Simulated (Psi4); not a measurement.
# MP2/def2-TZVP (density fitting, density fitting for correlation, sweep point 5) run of H3P (phosphine)

We compute the energy of H3P (phosphine). 

The calculation is run with Psi4 1.11.

### 1 The system as given

H3P: 4 atoms, total charge 0, spin state singlet. As SMILES, `P`. Geometry: relaxed at PBE0-D4/def2-TZVP.

Bond lengths: P1–H2 1.420 Å, P1–H3 1.420 Å, P1–H4 1.420 Å. Angles: H2–P1–H3 93.1°, H2–P1–H4 93.1°, H3–P1–H4 93.1°.

### 2 A single-point energy at MP2/def2-TZVP (density fitting, density fitting for correlation, sweep point 5)

File job.inp:

```
memory 1600 MB

molecule {
  P      0.346000    -0.326500    -0.332800
  H      0.630900    -0.034000     1.027000
  H     -1.005500    -0.663000    -0.057200
  H      0.028700     1.023500    -0.636900
  units angstrom
  symmetry c1
}

set basis def2-TZVP
set scf_type df
set num_frozen_docc 5
set guess modhuckel

energy('mp2')
```

The run is started by

```console
$ psi4 job.inp job.out -n 1
```

job.out:

```text
Psi4 1.11 release

   => Loading Basis Set <=

    Name: DEF2-TZVP
    Role: ORBITAL
    Keyword: BASIS

         ---------------------------------------------------------
                                   SCF
                              RHF Reference
                        1 Threads,   1525 MiB Core
         ---------------------------------------------------------

  ==> Geometry <==

    Molecular point group: c1
    Full point group: C1

    Geometry (in Angstrom), charge = 0, multiplicity = 1:

[... 92 lines left out ...]
   @DF-RHF iter   2:  -342.45612534625599   -3.85569e-01   3.79028e-03 DIIS/ADIIS
[... 2 lines left out ...]
   @DF-RHF iter   5:  -342.48296723699247   -4.60223e-04   5.00011e-05 DIIS
[... 2 lines left out ...]
   @DF-RHF iter   8:  -342.48297741378212   -1.23414e-08   2.87719e-07 DIIS
[... 2 lines left out ...]
  Energy and wave function converged.
[... 31 lines left out ...]
    Nuclear Repulsion Energy =             17.5426218416415232
[... 2 lines left out ...]
    Total Energy =                       -342.4829774140494010
[... 16 lines left out ...]
 Dipole Z            :         -1.0276704            1.1733711            0.1457007
[... 40 lines left out ...]
	-----------------------------------------------------------
	 ==================> DF-MP2 Energies <====================
	-----------------------------------------------------------
	 Reference Energy          =    -342.4829774140493441 [Eh]
	 Singles Energy            =      -0.0000000000000000 [Eh]
	 Same-Spin Energy          =      -0.0265693834362260 [Eh]
	 Opposite-Spin Energy      =      -0.1323889488506828 [Eh]
	 Correlation Energy        =      -0.1589583322869088 [Eh]
	 Total Energy              =    -342.6419357463362303 [Eh]
	-----------------------------------------------------------
	 ================> DF-SCS-MP2 Energies <==================
	-----------------------------------------------------------
	 SCS Same-Spin Scale       =       0.3333333333333333 [-]
	 SCS Opposite-Spin Scale   =       1.2000000000000000 [-]
	 SCS Same-Spin Energy      =      -0.0088564611454087 [Eh]
	 SCS Opposite-Spin Energy  =      -0.1588667386208194 [Eh]
	 SCS Correlation Energy    =      -0.1677231997662281 [Eh]
	 SCS Total Energy          =    -342.6507006138155589 [Eh]
	-----------------------------------------------------------

	total time  =          0 seconds =       0.00 minutes

    Psi4 run time: 0:00:00.62
```

It took 1.4 s on 1 thread of Intel Xeon 6975P-C (Granite Rapids), shared host; peak memory 0.2 GiB.

### 3 Outcome

Level: MP2/def2-TZVP (density fitting, density fitting for correlation, sweep point 5), 5 core orbitals frozen.

```
                                   quantity          value
                               total energy  -342.64194 Eh
        HOMO energy (Hartree–Fock orbitals)      -10.58 eV
        LUMO energy (Hartree–Fock orbitals)        3.88 eV
      HOMO–LUMO gap (Hartree–Fock orbitals)       14.47 eV
correlation energy (5 core orbitals frozen)     -159.0 mEh
```
